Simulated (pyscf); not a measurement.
**Four-centre exchange: H₃C–In [singlet] + hydrogen fluoride (HF) → F–In [singlet] + methane (CH₄)**

Gas phase, singlet surface, charge 0. Bonds broken: In1–C2, F6–H7. Bonds formed: In1–F6, C2–H7. Optimised with ωB97X-D3(BJ)/def2-SVP in PySCF. MP2 and CC: frozen core, UHF for open shells. ΔMP2 is the change of the MP2 total energy from the triple- to the quadruple-zeta basis.

Transition state (Å):

```xyz
7

In     1.1790    -0.5951     0.2643
C     -1.1443    -0.4071    -0.4423
H     -1.1906    -1.3542    -1.0119
H     -1.8362     0.2833    -0.9622
H     -1.6031    -0.5940     0.5467
F      0.6374     1.4372    -0.8682
H     -0.1794     0.7886    -0.7693
```

One imaginary mode, 383i cm⁻¹; descent along it reached the two sides named, in the forms told below.

| bond | change | reactant side (Å) | saddle | product side |
|---|---|---|---|---|
| In1–C2 | breaks | 2.334 | 2.436 | 3.3 |
| F6–H7 | breaks | 0.954 | 1.048 | 2.288 |
| In1–F6 | forms | 2.7 | 2.389 | 2.007 |
| C2–H7 | forms | 1.904 | 1.571 | 1.100 |

Electronic energies relative to the separated reactants (kJ/mol):

```
level                             barrier  reaction energy  reverse barrier
--------------------------------  -------  ---------------  ---------------
ωB97X-D3(BJ)/def2-TZVP              -23.5           -185.8            162.3
PBE/def2-TZVP                       -43.8           -196.2            152.4
r²SCAN/def2-TZVP                    -42.7           -199.8            157.2
B3LYP-D3(BJ)/def2-TZVP              -28.7           -196.8            168.2
PBE0-D3(BJ)/def2-TZVP               -31.3           -184.7            153.4
M06-2X/def2-TZVP                    -28.8           -190.8            162.0
ωB97M-D3(BJ)/def2-TZVP              -23.0           -190.4            167.4
HF/def2-TZVP                         32.3           -195.2            227.5
MP2/def2-QZVPP                      -20.3           -180.7            160.3
CCSD/def2-TZVPP                      -3.1           -174.8            171.8
CCSD(T)/def2-TZVPP                  -11.1           -174.2            163.2
CCSD(T)/def2-TZVPP + ΔMP2(QZVPP)    -13.9           -179.4            165.5
```

With CCSD(T)/def2-TZVPP + ΔMP2(QZVPP) energies and thermal terms (ideal gas, 1 atm, RRHO with modes under 100 cm⁻¹ raised to 100, one conformer, R ln 2 for rigid chiral ones), in kJ/mol:

```csv
T (K),ΔH‡,ΔG‡,ΔH,ΔG
298,-16.8,20.5,-172.6,-169.6
600,-18.6,59.1,-175.9,-165.1
900,-18.2,98.0,-178.0,-159.2
1200,-16.8,136.5,-179.0,-152.8
```

On the reactant side the descent ends in a complex, 29.3 kJ/mol under the separated species and 5.8 kJ/mol under the saddle at ωB97X-D3(BJ)/def2-TZVP. At ωB97X-D3(BJ), B3LYP-D3(BJ), PBE0-D3(BJ), M06-2X, ωB97M-D3(BJ), MP2, CCSD, CCSD(T), CCSD(T) the saddle lies under the separated reactants, which points to a path from their complex (located at ωB97X-D3(BJ) alone). At PBE, r²SCAN this geometry lies under the reactants; that is no barrier but a single point on another level's saddle; such a level's own saddle, if it has one, lies nearer that side and is low. One saddle was located; it need not be the lowest between these sides. The CCSD(T) − MP2 part came from the unnamed code, without density fitting, on the same reference. The frozen core leaves the outer d or s,p core shells of the metals and heavy elements correlated in the MP2 and CC values, and def2-TZVPP describes them poorly, which can shift differences by a few kcal/mol. Elements past Kr carry the def2 core potentials, without spin-orbit coupling.
